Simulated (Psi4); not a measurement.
# SVWN5/aug-cc-pVDZ run of CH4O2 (SMILES OCO)

What is the vertical ionisation energy of CH4O2 at SVWN5/aug-cc-pVDZ? 

Program for the calculation: Psi4 1.11.

1 further run of the same task is left out (set aside as unsound or not needed). Runs told in other sessions of the task aren't counted.

### Step 1. Starting point

CH4O2: 7 atoms, total charge 0, spin state singlet. SMILES: `OCO`. Geometry: relaxed at PBE0-D4/def2-TZVP. This is one conformer, not always the lowest.

Bond lengths: O1–C2 1.396 Å, C2–O3 1.396 Å, O1–H4 0.962 Å, C2–H5 1.095 Å, C2–H6 1.095 Å, O3–H7 0.962 Å. Angles: O1–C2–O3 112.9°, O1–C2–H5 112.0°, O1–C2–H6 105.2°, O3–C2–H5 105.2°, O3–C2–H6 112.0°, C2–O1–H4 107.9°, C2–O3–H7 107.9°, H5–C2–H6 109.5°.

### Step 2. Energy and forces at SVWN5/aug-cc-pVDZ

The input, run.py:

```python
import psi4

psi4.set_memory('2200 MB')
psi4.set_num_threads(1)
psi4.core.set_output_file('output.dat', False)

geom = psi4.geometry("""
O
C 1 1.396428
O 2 1.396434 1 112.93141
H 1 0.962165 2 107.91772 3 61.70393
H 2 1.094946 1 111.99529 4 -56.90604
H 2 1.094941 5 109.52101 3 -120.56382
H 3 0.962168 2 107.91717 6 -56.90652
units angstrom
symmetry c1
no_reorient
no_com
""")

psi4.set_options({
    'basis': 'aug-cc-pVDZ',
    'puream': True,
    'e_convergence': 1e-09,
    'd_convergence': 1e-08,
    'scf_type': 'pk',
    'dft_radial_points': 99,
    'dft_spherical_points': 590,
})

E, wfn = psi4.gradient("scf", dft_functional={"name": "SVWN5", "x_functionals": {"LDA_X": {}}, "c_functionals": {"LDA_C_VWN": {}}}, return_wfn=True)
print('gradient / Eh bohr^-1')
print(E.np.round(6))
print(f'energy = {wfn.energy():.10f} Eh')
```

The run is started by

```sh
python run.py
```

output.dat:

```text
[...]
  Running in c1 symmetry.
[...]
  Nuclear repulsion =   81.844887332254444
[...]
  Multiplicity = 1
[...]
  Nalpha       = 13
  Nbeta        = 13
[...]
    Number of basis functions: 105
[...]
   @RKS iter   1:  -189.17000806010211   -4.40107e-02   8.64627e-03 ADIIS/DIIS
[...]
   @RKS iter  11:  -189.52927440660341   -5.63318e-11   8.74079e-09 DIIS
[...]
    Orbital Energies [Eh]
    ---------------------
    Doubly Occupied:
       1A    -18.632032     2A    -18.632024     3A     -9.872716
       4A     -0.987525     5A     -0.921542     6A     -0.620719
       7A     -0.523467     8A     -0.438886     9A     -0.423251
      10A     -0.374645    11A     -0.290967    12A     -0.280161
      13A     -0.249890
[...]
  @RKS Final Energy:  -189.52927440660341
   => Energetics <=
    Nuclear Repulsion Energy =             81.8448873322544443
    One-Electron Energy =                -422.8163385767226146
    Two-Electron Energy =                 174.0436576253021315
    DFT Exchange-Correlation Energy =     -22.6014807874373531
    Empirical Dispersion Energy =           0.0000000000000000
    VV10 Nonlocal Energy =                  0.0000000000000000
    Total Energy =                       -189.5292744066034061
[...]
 Multipole Moments:
 ------------------------------------------------------------------------------------
     Multipole            Electronic (a.u.)      Nuclear  (a.u.)        Total (a.u.)
 ------------------------------------------------------------------------------------
 L = 1.  Multiply by 2.5417464519 to convert [e a0] to [Debye]
 Dipole X            :          0.0000003           -0.0000008           -0.0000005
 Dipole Y            :         -0.7016089            0.6525295           -0.0490794
 Dipole Z            :         -0.4649997            0.4324546           -0.0325451
 Magnitude           :                                                    0.0588895
[...]
  -Total Gradient:
     Atom            X                  Y                   Z
    ------   -----------------  -----------------  -----------------
       1       -0.012787171762    -0.006350319430    -0.003090184570
       2        0.000002762642     0.008314773525     0.005507554075
       3        0.012784363472    -0.005321480996    -0.004642262355
       4        0.012613986623     0.006725771091     0.005030289371
       5        0.009300752944    -0.004580808002    -0.004622179641
       6       -0.009303295137    -0.006043452499    -0.002418647035
       7       -0.012611398481     0.007252332153     0.004233320243
[...]
```

Standard output:

```text
gradient / Eh bohr^-1
[[-1.2787e-02 -6.3500e-03 -3.0900e-03]
 [ 3.0000e-06  8.3150e-03  5.5080e-03]
 [ 1.2784e-02 -5.3210e-03 -4.6420e-03]
 [ 1.2614e-02  6.7260e-03  5.0300e-03]
 [ 9.3010e-03 -4.5810e-03 -4.6220e-03]
 [-9.3030e-03 -6.0430e-03 -2.4190e-03]
 [-1.2611e-02  7.2520e-03  4.2330e-03]]
energy = -189.5292744066 Eh
```

Wall time 16 s (1 thread of Intel Xeon 6975P-C (Granite Rapids), shared host); peak memory 0.77 GiB.

### Step 3. The doublet cation

The input, input.in:

```
memory 2200 mb

molecule system {
  1 2
  O     -1.036860     0.556710     0.316610
  C     -0.087300    -0.397120    -0.055620
  O      1.190480     0.142040    -0.218750
  H     -1.091740     1.210200    -0.387450
  H     -0.328420    -0.862350    -1.017040
  H     -0.114970    -1.154590     0.734550
  H      1.468830     0.505120     0.627690
  symmetry c1
  no_reorient
  no_com
}

set basis aug-cc-pVDZ
set reference uks
set puream true
set e_convergence 1e-09
set d_convergence 1e-08
set scf_type pk
set dft_radial_points 99
set dft_spherical_points 590
set maxiter 100

result, w = gradient("scf", dft_functional={"name": "SVWN5", "x_functionals": {"LDA_X": {}}, "c_functionals": {"LDA_C_VWN": {}}}, return_wfn=True)
oeprop(w, "MULLIKEN_CHARGES", "WIBERG_LOWDIN_INDICES", "QUADRUPOLE", title="SCF")
print_variables()
```

The run is started by

```sh
psi4 input.in input.out -n 1
```

input.out, shortened:

```text
[...]
  Running in c1 symmetry.
[...]
  Nuclear repulsion =   81.844903172971939
[...]
  Multiplicity = 2
[...]
  Nalpha       = 13
  Nbeta        = 12
[...]
    Number of basis functions: 105
[...]
   @UKS iter   1:  -188.99024642887463    1.35752e-01   5.48001e-03 DIIS/ADIIS
[...]
   @UKS iter  13:  -189.13398105513127   -6.53699e-13   5.84899e-09 DIIS
[...]
   @S^2 Observed:                7.515593306E-01
[...]
  @UKS Final Energy:  -189.13398105513127
   => Energetics <=
    Nuclear Repulsion Energy =             81.8449031729719394
    One-Electron Energy =                -414.8131202953511547
    Two-Electron Energy =                 166.0670423216407698
    DFT Exchange-Correlation Energy =     -22.2328062543928375
    Empirical Dispersion Energy =           0.0000000000000000
    VV10 Nonlocal Energy =                  0.0000000000000000
    Total Energy =                       -189.1339810551312723
  UHF NO Occupations:
  HONO-2 :   11  A 1.9999098
  HONO-1 :   12  A 1.9995752
[...]
  -Total Gradient:
     Atom            X                  Y                   Z
    ------   -----------------  -----------------  -----------------
       1       -0.011916474916     0.030663326874    -0.007314624214
       2       -0.006585130321    -0.029950114241    -0.004191755549
       3        0.023041223716     0.019936738019     0.014398824291
       4       -0.002314824327    -0.030063784660     0.015724595482
       5        0.012410337842     0.012452167610     0.015449699889
       6       -0.005269600404     0.020031715455    -0.010902678884
       7       -0.009364709804    -0.023066312402    -0.023163537479
[...]
 Multipole Moments:
 ------------------------------------------------------------------------------------
     Multipole            Electronic (a.u.)      Nuclear  (a.u.)        Total (a.u.)
 ------------------------------------------------------------------------------------
[...]
```

It took 27 s on 1 thread of Intel Xeon 6975P-C (Granite Rapids), shared host; peak memory 0.77 GiB.

### Step 4. Outcome

At SVWN5/aug-cc-pVDZ:

| quantity | value |
| --- | --- |
| singlet CH4O2: total energy | -189.52927 Eh |
| singlet CH4O2: dipole moment | 0.15 D |
| singlet CH4O2: HOMO energy | -6.80 eV |
| singlet CH4O2: LUMO energy | -0.72 eV |
| singlet CH4O2: HOMO–LUMO gap | 6.08 eV |
| singlet CH4O2: largest force on an atom | 0.779 eV/Å |
| doublet cation: total energy | -189.13398 Eh |
| doublet cation: HOMO energy (highest over α and β) | -15.64 eV |
| doublet cation: LUMO energy (lowest over α and β) | -14.78 eV |
| doublet cation: ⟨S²⟩ | 0.752 |
| doublet cation: largest force on an atom | 1.749 eV/Å |
| vertical ionisation energy (to the doublet cation) | 10.756 eV |

In words: The vertical ionisation energy comes to 10.76 eV (248 kcal/mol). The largest force (singlet CH4O2) is 0.78 eV/Å: the shape isn't a stationary point for this species at this level. The negative HOMO energy of the first species, 6.80 eV, lies 3.96 eV below that difference.
